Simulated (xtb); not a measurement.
# GFN1-xTB run of C2H5B (SMILES BC=C)

Aim: the vertical electron affinity of C2H5B at GFN1-xTB, from 2 runs. 

The results are computed with xtb 6.7.1.

8 further runs of the same task are left out: 8 set aside as unsound or not needed.

## Step 1: The structure to begin with

C2H5B has 8 atoms, charge 0, and is taken as a singlet. As SMILES, `BC=C`. Geometry: relaxed at PBE0-D4/def2-TZVP.

Bond lengths: B1–C2 1.534 Å, C2–C3 1.339 Å, B1–H4 1.199 Å, B1–H5 1.197 Å, C2–H6 1.089 Å, C3–H7 1.086 Å, C3–H8 1.087 Å. Angles: B1–C2–C3 120.5°, B1–C2–H6 121.7°, C3–C2–H6 117.7°, C2–B1–H4 118.7°, C2–B1–H5 122.0°, C2–C3–H7 120.6°, C2–C3–H8 123.0°, H4–B1–H5 119.3°, H7–C3–H8 116.4°.

## Step 2: Energy and forces at GFN1-xTB

Input file input.xyz:

```xyz
8
start
B     -0.61920000     0.87630000    -0.69390000
C      0.32200000     0.27350000     0.35750000
C      0.45950000    -1.05430000     0.46550000
H     -1.22640000     0.13590000    -1.41480000
H     -0.76280000     2.05830000    -0.81340000
H      0.89740000     0.89950000     1.03730000
H     -0.09270000    -1.72250000    -0.18940000
H      1.11430000    -1.52380000     1.19550000
```

The run is started by

```sh
$ xtb input.xyz --grad --gfn 1 --json --parallel 1 | tee out.txt
```

The log of the run, cut to the lines that bear on the results:

```text
* xtb version 6.7.1
[...]
          :  # basis functions                  22          :
[...]
          :  # electrons                        16          :
[...]
          :  Hamiltonian                  GFN1-xTB          :
[...]
          :  net charge                          0          :
          :  unpaired electrons                  0          :
[...]
   *** convergence criteria satisfied after 9 iterations ***
[...]
         ::                     SUMMARY                     ::
         :::::::::::::::::::::::::::::::::::::::::::::::::::::
         :: total energy              -8.249989402152 Eh    ::
         :: gradient norm              0.009793917087 Eh/a0 ::
         :: HOMO-LUMO gap              3.725125532481 eV    ::
         ::.................................................::
         :: SCC energy                -8.385245909766 Eh    ::
         :: -> electrostatic           0.002113386151 Eh    ::
         :: repulsion energy           0.136978487326 Eh    ::
         :: dispersion energy         -0.001721979711 Eh    ::
         :: halogen bond corr.         0.000000000000 Eh    ::
         :: add. restraining           0.000000000000 Eh    ::
         :: total charge              -0.000000000000 e     ::
         :::::::::::::::::::::::::::::::::::::::::::::::::::::
[...]
         8        2.0000           -0.4510693             -12.2742 (HOMO)
         9                         -0.3141734              -8.5491 (LUMO)
[...]
     #   Z sym  total        # sym  WBO       # sym  WBO       # sym  WBO
 ---------------------------------------------------------------------------
     1   5 B    3.184 --     2 C    1.100     5 H    0.971     4 H    0.967
                             3 C    0.124
     2   6 C    3.973 --     3 C    1.893     1 B    1.100     6 H    0.972
     3   6 C    3.985 --     2 C    1.893     8 H    0.980     7 H    0.979
                             1 B    0.124
     4   1 H    0.995 --     1 B    0.967
     5   1 H    0.998 --     1 B    0.971
     6   1 H    1.005 --     2 C    0.972
     7   1 H    1.009 --     3 C    0.979
     8   1 H    1.007 --     3 C    0.980
 ---------------------------------------------------------------------------
[...]
          | TOTAL ENERGY               -8.249989402152 Eh   |
          | GRADIENT NORM               0.009793917087 Eh/α |
          | HOMO-LUMO GAP               3.725125532481 eV   |
           -------------------------------------------------
[...]
```

Standard error:

```text
normal termination of xtb
```

It took 0.034 s on 1 thread of Intel Xeon Platinum 8259CL at 2.50GHz (Skylake/Cascade Lake), shared host.

## Step 3: The doublet anion

Input file .CHRG:

```
-1
```

Input file .UHF:

```
1
```

Input file coord:

```
$coord angs
    -0.6192000     0.8763000    -0.6939000  B
     0.3220000     0.2735000     0.3575000  C
     0.4595000    -1.0543000     0.4655000  C
    -1.2264000     0.1359000    -1.4148000  H
    -0.7628000     2.0583000    -0.8134000  H
     0.8974000     0.8995000     1.0373000  H
    -0.0927000    -1.7225000    -0.1894000  H
     1.1143000    -1.5238000     1.1955000  H
$end
```

The run is started by

```sh
$ xtb coord --gfn 1 --json --grad | tee run.log
```

The log of the run, cut to the lines that bear on the results:

```text
* xtb version 6.7.1
[...]
          :  # basis functions                  22          :
[...]
          :  # electrons                        17          :
[...]
          :  Hamiltonian                  GFN1-xTB          :
[...]
          :  net charge                         -1          :
          :  unpaired electrons                  1          :
[...]
   *** convergence criteria satisfied after 10 iterations ***
[...]
         ::                     SUMMARY                     ::
         :::::::::::::::::::::::::::::::::::::::::::::::::::::
         :: total energy              -8.431419370930 Eh    ::
         :: gradient norm              0.091064126641 Eh/a0 ::
         :: HOMO-LUMO gap              3.326703895901 eV    ::
         ::.................................................::
         :: SCC energy                -8.566675878544 Eh    ::
         :: -> electrostatic           0.121301631089 Eh    ::
         :: repulsion energy           0.136978487326 Eh    ::
         :: dispersion energy         -0.001721979711 Eh    ::
         :: halogen bond corr.         0.000000000000 Eh    ::
         :: add. restraining           0.000000000000 Eh    ::
         :: total charge              -1.000000000000 e     ::
         :::::::::::::::::::::::::::::::::::::::::::::::::::::
[...]
         9        1.0000           -0.0518757              -1.4116 (HOMO)
        10                          0.0703784               1.9151 (LUMO)
[...]
          | TOTAL ENERGY               -8.431419370930 Eh   |
          | GRADIENT NORM               0.091064126641 Eh/α |
          | HOMO-LUMO GAP               3.326703895901 eV   |
           -------------------------------------------------
[...]
```

Standard error:

```text
normal termination of xtb
```

It took 0.034 s on 1 thread of Intel Xeon Platinum 8259CL at 2.50GHz (Skylake/Cascade Lake), shared host.

## Step 4: Outcome

Level: GFN1-xTB.

```
                                         quantity         value
                      singlet C2H5B: total energy   -8.24999 Eh
                     singlet C2H5B: dipole moment        1.33 D
                       singlet C2H5B: HOMO energy     -12.27 eV
                       singlet C2H5B: LUMO energy      -8.55 eV
                     singlet C2H5B: HOMO–LUMO gap       3.73 eV
                 singlet C2H5B: dispersion energy  -4.52 kJ/mol
          singlet C2H5B: largest force on an atom    0.258 eV/Å
                      doublet anion: total energy   -8.43142 Eh
       doublet anion: HOMO energy (partly filled)      -1.41 eV
                       doublet anion: LUMO energy       1.92 eV
                 doublet anion: dispersion energy  -4.52 kJ/mol
          doublet anion: largest force on an atom    3.473 eV/Å
vertical electron affinity (to the doublet anion)      4.937 eV
```

**Reading.** At fixed nuclei the extra electron is bound by 4.94 eV (114 kcal/mol). The largest force (singlet C2H5B) is 0.26 eV/Å: the shape isn't a stationary point for this species at this level. A minimal valence basis can't be trusted even for the sign of an electron affinity. No empirical shift is applied, and without it xTB methods put this difference several eV too high.
